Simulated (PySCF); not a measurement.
## Telling isomers of C$_{5}$H$_{8}$ apart by NMR

How the numbers were obtained: shielding tensors at PBE0/pcSseg-1 (GIAO), geometry: PBE0-D3(BJ)/def2-SVP, spin–spin couplings from B3LYP/pcJ-1 (spin–dipole term left out of most H,H and C,H couplings), in PySCF 2.14.0 with density-fitted response routines (one computed conformer, non-relativistic Hamiltonian, no solvent model, averaged over atoms made equivalent by symmetry, fast rotation or ring inversion).

δ = σ(ref) − σ, references computed at the same level: 1H (σ = 31.27 ppm) and 13C (σ = 184.41 ppm) vs TMS. Multiplet labels drop J under 1 Hz and among equivalent protons, and merge close values. Unscaled 3J(H,H) run several per cent high. Shifts are as computed. Against solution values, carbons near 30 ppm lie about +2 ppm off and those near 130 ppm about +5 ppm. Of 1211 compounds with measured shifts, 218 miss one by over three times the rms of a fit or turn the order of signals round; such compounds aren't used in these exercises.

(1) Tabulate the signals of `C=C=CCC`, `C=CC(=C)C`, `C=C=C(C)C` and their relative energies.

(2) What is the quickest way to tell C=CC(=C)C from C=C=C(C)C?

(3) What is the quickest way to tell C=C=CCC from C=CC(=C)C?

(4) What is the quickest way to tell C=C=CCC from C=C=C(C)C?

Answers

(1) 
```tsv
SMILES	carbon types	δC	δH	E rel. (kcal/mol)
C=C=CCC	1×C 1×CH 2×CH2 1×CH3	223.0, 97.8, 78.5, 27.2, 17.3	5.24 (tt, 1H), 4.89 (dt, 2H), 1.95 (dqt, 2H), 1.04 (t, 3H)	13.8
C=CC(=C)C	1×C 1×CH 2×CH2 1×CH3	150.1, 148.0, 126.0, 120.7, 19.8	6.55 (m, 1H), 5.35 (dd, 1H), 5.33 (m, 1H), 5.33 (m, 1H), 5.25 (d of quint, 1H), 1.86 (t, 3H)	0.0
C=C=C(C)C	2×C 1×CH2 2×CH3	221.9, 100.1, 76.8, 22.4	4.82 (sept, 2H), 1.70 (t, 6H)	11.0
```

Energies are electronic energies at PBE0/pcSseg-1 on these geometries, without zero-point or thermal terms, each for the one conformer computed, which needn't be the lowest.

(2) Count the carbon signals: 5 against 4. The first has an alkene CH at 148.0 ppm, the second a central carbon of an allene (C) at 221.9 ppm. Their most deshielded carbons lie at 150.1 and 221.9 ppm. In the proton spectra the most deshielded non-exchanging signals are 6.55 (m, 1H) and 4.82 (sept, J = 4.1 Hz, 2H).

(3) Both give the same number of carbon signals, with the same numbers of each carbon type, so the positions decide. The first has a central carbon of an allene (C) at 223.0 ppm, the second a fully substituted alkene carbon (C) at 150.1 ppm. In the proton spectra the most deshielded non-exchanging signals are 5.24 (tt, J = 9.5, 8.6 Hz, 1H) and 6.55 (m, 1H).

(4) Count the carbon signals: 5 against 4. The first has a terminal carbon of a cumulated C=C=C unit (CH) at 97.8 ppm, the second a terminal carbon of a cumulated C=C=C unit (C) at 100.1 ppm. Their most deshielded carbons lie at 223.0 and 221.9 ppm. In the proton spectra the most deshielded non-exchanging signals are 5.24 (tt, J = 9.5, 8.6 Hz, 1H) and 4.82 (sept, J = 4.1 Hz, 2H).

Wall times with 13 atoms in the input: PBE0/pcSseg-1 NMR shielding (3 runs), 8.3 to 11 s each; B3LYP/pcJ-1 indirect spin-spin coupling (3 runs), 21 to 36 s each. They ran on one thread (processor not recorded). The times give a sense of scale, and aren't a controlled comparison.
